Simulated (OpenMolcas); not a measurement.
**PO2 (phosphorus dioxide), step by step**

We compute the energy (UHF/STO-3G), then a single-point energy (CASSCF(5,5)/STO-3G), then the energy (CASPT2(5,5)/STO-3G), then the energy (SC-NEVPT2(5,5)/STO-3G) of PO2 (phosphorus dioxide). 

The results are computed with OpenMolcas 26.06.

3 further runs of the same task are left out: 2 that didn't finish, 1 set aside as unsound or not needed.

## Step 1: The system as given

The species is PO2 (3 atoms), meant as a doublet with charge 0. SMILES: `[O]P=O`. The O1–P2 distance was set to 2.928 Å, away from the relaxed value. At this shape a bond of the SMILES string is far longer than usual.

Bond lengths: P2–O3 1.464 Å. A long bond or contact: O1–P2 2.928 Å.

## Step 2: The energy at UHF/STO-3G (run 1)

step1.inp

```
&GATEWAY
BASLIB = $CurrDir
COORD
3
angstrom
O        1.067359       2.375588       0.847469
P       -0.403940       0.077030      -0.212130
O        0.072230      -1.303340      -0.105540
BASIS = STO-3G
GROUP = NoSym
&SEWARD
&SCF
UHF
SPIN = 2
SCRAMBLE = 0.25
PRORBITALS = 1 1
```

The basis set STO-3G is read from a file made from the Basis Set Exchange's data (not shown).

Started as:

```console
export MOLCAS_MEM=1860
pymolcas step1.inp > step1.log
```

Standard output:

```text
--- Start Module: gateway ---
[...]
--- Stop Module: gateway /rc=_RC_ALL_IS_WELL_ ---
--- Start Module: seward ---
[...]
      Basis functions           19
--- Stop Module: seward /rc=_RC_ALL_IS_WELL_ ---
--- Start Module: scf ---
[...]
       Convergence after  67 Iterations
[...]
::    Total SCF energy                               -484.4986970121
[...]
      Total spin, S                                     1.0878348825
[...]
      Total electronic charge=   31.000000
      Total            charge=   -0.000000
[...]
      Dipole Moment (debye):
      Origin of the operator (angstrom)=    0.0908    0.3103    0.0841
                   X= -3.5183E-01               Y=  9.1208E-01               Z= -9.1238E-02           Total=  9.8183E-01
      Quadrupole Moment (debye*angstrom):
[...]
--- Stop Module: scf /rc=_RC_ALL_IS_WELL_ ---
[...]
```

Run time: 2.9 s. Hardware: 1 thread of Arm Neoverse V1, shared host; peak memory 0.37 GiB.

## Step 3: A single-point energy at CASSCF(5,5)/STO-3G (run 2)

step2.input

```
&GATEWAY
  BasLib = $CurrDir
  Coord
  3
  angstrom
  O        1.067359       2.375588       0.847469
  P       -0.403940       0.077030      -0.212130
  O        0.072230      -1.303340      -0.105540
  Basis = STO-3G
  Group = NoSym

&SEWARD

&RASSCF
  FileOrb = $CurrDir/step1.UnaOrb
  Spin = 2
  Nactel = 5 0 0
  Inactive = 13
  Ras2 = 5
  OrbListing = Nothing
  OrbAppear = Compact
```

The basis set STO-3G is read from a file made from the Basis Set Exchange's data (not shown).

Started as:

```console
export MOLCAS_MEM=1860
pymolcas step2.input > step2.log
```

Standard output:

```text
--- Start Module: gateway ---
[...]
--- Stop Module: gateway /rc=_RC_ALL_IS_WELL_ ---
--- Start Module: seward ---
[...]
      Basis functions           19
--- Stop Module: seward /rc=_RC_ALL_IS_WELL_ ---
--- Start Module: rasscf ---
[...]
      Number of active orbitals                  5
[...]
      Spin quantum number                      0.5
[...]
      Active orbitals                            5
[...]
      Number of CSFs                            75
[...]
      Number of root(s) required                 1
[...]
      Convergence after 20 iterations
[...]
      printout of CI-coefficients larger than  0.05 for root  1
      energy=    -484.535918
      conf/sym  11111     Coeff  Weight
             1  22u00   0.65594 0.43026
             6  2udu0  -0.39240 0.15397
            16  2uud0  -0.22653 0.05132
            30  20u20   0.52293 0.27346
            36  uduud  -0.05681 0.00323
            41  02u02   0.20170 0.04068
[...]
      Natural orbitals and occupation numbers for root  1
      sym 1:   1.823166   1.171780   1.000000   0.828220   0.176834
      ************************************************************************************************************************
      *                                                    Final results                                                     *
[...]
::    RASSCF root number  1 Total energy:   -484.53591781
[...]
      Total electronic charge=   31.000000
      Total            charge=   -0.000000
[...]
      Dipole Moment (debye):
      Origin of the operator (angstrom)=    0.0908    0.3103    0.0841
                   X= -3.6283E-01               Y=  9.0042E-01               Z= -9.7853E-02           Total=  9.7570E-01
      Quadrupole Moment (debye*angstrom):
[...]
--- Stop Module: rasscf /rc=_RC_ALL_IS_WELL_ ---
[...]
```

Wall time 2.1 s (1 thread of Arm Neoverse V1, shared host); peak memory 0.37 GiB.

## Step 4: The energy at CASPT2(5,5)/STO-3G (run 3)

step3.input

```
&GATEWAY
  BASLIB=$CurrDir
  COORD
  3
  angstrom
  O        1.067359       2.375588       0.847469
  P       -0.403940       0.077030      -0.212130
  O        0.072230      -1.303340      -0.105540
  BASIS=STO-3G
  GROUP=NoSym

&SEWARD

&RASSCF
  FILEORB=$CurrDir/step2.RasOrb
  SPIN=2
  NACTEL=5 0 0
  INACTIVE=13
  RAS2=5
  ORBLISTING=Nothing
  ORBAPPEAR=Compact

&CASPT2
  IMAGINARY=0.1
  FROZEN=7
```

The basis set STO-3G is read from a file made from the Basis Set Exchange's data (not shown).

Started as:

```console
export MOLCAS_MEM=1860
pymolcas step3.input > step3.log
```

Standard output:

```text
--- Start Module: gateway ---

                                              &GATEWAY

                       available to each process: 1.9 GB of memory, 1 thread

 Basis Set     1 Label: O.STO-3G
 Basis set is read from library:.
 basistype.tbl is not found

 Basis Set     2 Label: P.STO-3G
 Basis set is read from library:.
 basistype.tbl is not found

 Basis Set     3 Label: O.STO-3G
 Basis set is read from library:.
 basistype.tbl is not found

++    Symmetry information:
      ---------------------

[... 212 lines left out ...]
      Note: transformation to natural orbitals
[... 11 lines left out ...]
      Natural orbitals and occupation numbers for root  1
[... 20 lines left out ...]
      Final state energy(ies):
[... 60 lines left out ...]
      Natural orbitals for root   1 are written to the RASORB.1 file
[... 71 lines left out ...]
 Compute H0 matrices for state    1
[... 4 lines left out ...]
********************************************************************************
  CASPT2 EQUATION SOLUTION
--------------------------------------------------------------------------------
 Invalid disk address                    -8
 I/O error in DaFile_checkarg
 Unit =                    45

--- Stop Module: caspt2 /rc=-6 ---

.########################.
.# Non-zero return code #.
.########################.

    Timing: Wall=1.52 User=1.15 System=0.35
```

Run time: 1.8 s. Hardware: 1 thread of Arm Neoverse V1, shared host; peak memory 0.37 GiB.

The run ended with an error.

## Step 5: A single-point energy at SC-NEVPT2(5,5)/STO-3G (run 4)

step4.inp

```
>>> EXPORT MOLCAS_PRINT=2
&GATEWAY
BasLib=$CurrDir
Coord
3
angstrom
O        1.067359       2.375588       0.847469
P       -0.403940       0.077030      -0.212130
O        0.072230      -1.303340      -0.105540
Basis=STO-3G
Group=NoSym
&SEWARD
&RASSCF
FileOrb=$CurrDir/step2.RasOrb
Spin=2
Nactel=5 0 0
Inactive=13
Ras2=5
OrbListing=Nothing
OrbAppear=Compact
&CASPT2
SC-NEVPT2
Frozen=7
```

The basis set STO-3G is read from a file made from the Basis Set Exchange's data (not shown).

Started as:

```console
export MOLCAS_MEM=1860
pymolcas step4.inp > step4.log
```

Standard output:

```text
--- Start Module: gateway ---
[...]
      Basis functions           19
[...]
--- Start Module: rasscf ---
[...]
      Number of active orbitals                  5
[...]
      Spin quantum number                      0.5
[...]
      Active orbitals                            5
[...]
      Number of CSFs                            75
[...]
      Number of root(s) required                 1
[...]
      Convergence after  4 iterations
[...]
      printout of CI-coefficients larger than  0.05 for root  1
      energy=    -484.535918
      conf/sym  11111     Coeff  Weight
             1  22u00   0.65594 0.43026
             6  2udu0  -0.39240 0.15397
            16  2uud0  -0.22653 0.05132
            30  20u20   0.52293 0.27346
            36  uduud  -0.05682 0.00323
            41  02u02   0.20170 0.04068
[...]
      Natural orbitals and occupation numbers for root  1
      sym 1:   1.823163   1.171779   1.000000   0.828221   0.176837
      ************************************************************************************************************************
      *                                                    Final results                                                     *
[...]
::    RASSCF root number  1 Total energy:   -484.53591782
[...]
      Total electronic charge=   31.000000
      Total            charge=   -0.000000
[...]
      Dipole Moment (debye):
      Origin of the operator (angstrom)=    0.0908    0.3103    0.0841
                   X= -3.6287E-01               Y=  9.0048E-01               Z= -9.7891E-02           Total=  9.7577E-01
      Quadrupole Moment (debye*angstrom):
[...]
      E2 (Variational):          -0.0514810913
[...]
      E2 (Variational):          -0.0512430165
      Total energy:            -484.5871608345
[...]
      Reference weight:           0.97103
[...]
::    SC-NEVPT2 Root  1     Total energy:   -484.58716083
[...]
```

Run time: 1.8 s. Hardware: 1 thread of Arm Neoverse V1, shared host; peak memory 0.37 GiB.

## Step 6: Results

| quantity | value |
| --- | --- |
| run 1, UHF/STO-3G: total energy | -484.49870 Eh |
| run 1, UHF/STO-3G: dipole moment | 0.98 D |
| run 1, UHF/STO-3G: HOMO energy (highest over α and β) | -5.13 eV |
| run 1, UHF/STO-3G: LUMO energy (lowest over α and β) | 7.60 eV |
| run 1, UHF/STO-3G: ⟨S²⟩ | 2.271 |
| run 2, CASSCF(5,5)/STO-3G: total energy | -484.53592 Eh |
| run 2, CASSCF(5,5)/STO-3G: dipole moment (CASSCF density) | 0.98 D |
| run 4, SC-NEVPT2(5,5)/STO-3G: total energy | -484.58716 Eh |
| run 4, SC-NEVPT2(5,5)/STO-3G: dipole moment (CASSCF density) | 0.98 D |
| run 3, CASPT2(5,5)/STO-3G | no result (crashed) |

In words: ⟨S²⟩ (run 1, UHF/STO-3G) is 2.27 where a pure doublet has 0.75: the reference is spin-contaminated. Mulliken charges (run 1, UHF/STO-3G) run from -0.37 on O3 to +0.37 on P2. Mulliken charges (run 4, SC-NEVPT2(5,5)/STO-3G) of the CASSCF density run from -0.36 on O3 to +0.37 on P2. 1 of the 4 runs did not end normally.
